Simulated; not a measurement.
C2H4OS can be A, `C1OCS1`, or B, `SC1CO1`.

Computed with an electronic-structure code on PBE0-D4/def2-TZVP structures; ΔE is electronic, products minus reactants. CCSD(T)/CBS adds triple-zeta CCSD(T) − MP2 to the extrapolated MP2 energy (def2 sets, frozen cores). DFT in def2-TZVPP. B3LYP here is the variant with VWN-RPA as its local correlation; programs differ in this. One conformer a species, not always the lowest.

A:

```xyz
8

C    -0.521    0.016    0.942
O    -0.152   -0.931   -0.043
C     0.514   -0.065   -0.944
S     0.246    1.430    0.074
H    -0.067   -0.201    1.913
H    -1.607    0.103    1.043
H     1.568   -0.329   -1.066
H     0.018   -0.024   -1.918
```

B:

```xyz
8

S     0.6882   -0.9598    1.5401
C     0.6154   -0.2455   -0.0884
C    -0.4487    0.6258   -0.5638
O    -0.3293   -0.7197   -1.0175
H    -0.6134   -0.8006    1.8284
H     1.6230   -0.1151   -0.4781
H    -0.2382    1.3906   -1.3075
H    -1.2970    0.8244    0.0868
```

(1) Which isomer does CCSD(T)/CBS put lower? Give the gap. (Best estimate.)

(2) Give E(B) − E(A) in kJ/mol with LDA (SPW92), r2SCAN-D4, CCSD(T)/def2-TZVPP, MP2/def2-TZVPP, B3LYP, B3LYP-D4, ωB97M-V. (An estimate is asked.)

(3) Does the order hold for the free energy at 298.15 K (harmonic terms from PBE0-D4)? (Estimate.)

Largest T1 diagnostic: 0.012.

Answers

(1) The program gave: A, by 5.7 kJ/mol.

(2) The program gave: LDA (SPW92) -1.2, r2SCAN-D4 -5.3, CCSD(T)/def2-TZVPP 5.2, MP2/def2-TZVPP 0.5, B3LYP 1.4, B3LYP-D4 2.5, ωB97M-V 4.8. The order is the other way round with LDA (SPW92), r2SCAN-D4.

(3) Computed: No: G(B) − G(A) = -4.0 kJ/mol, for one conformer each.

In def2-TZVPP, CCSD(T) changes the Hartree–Fock value by −7.3 kJ/mol (the triples alone add −1.0 kJ/mol) and MP2 changes it by −12.0 kJ/mol. Leaving LDA and LC-ωPBE aside and taking each functional with its dispersion term where it has one, the values, not all of them listed here, spread over 15.4 kJ/mol, from B97M-V to BHLYP-D4.

Wall times of runs on species here (8 atoms): LC-wPBE/def2-TZVPP single point (2 runs), 1.6 to 2.5 s each; BHLYP-D4/def2-TZVPP single point (2 runs), 1.8 to 2.8 s each; r2SCAN-D4/def2-TZVPP single point (2 runs), 2.6 to 5.5 s each; B97M-V/def2-TZVPP single point (2 runs), 4.8 to 10 s each; PBE0-D4/def2-TZVP relaxation (2 runs), 11 to 27 s each; PBE0-D4/def2-TZVP vibrational analysis (2 runs), 35 to 99 s each. They ran on 2 threads of Arm Neoverse V1 or Intel Xeon Platinum 8581C. The hosts were shared, and the program was a development build.
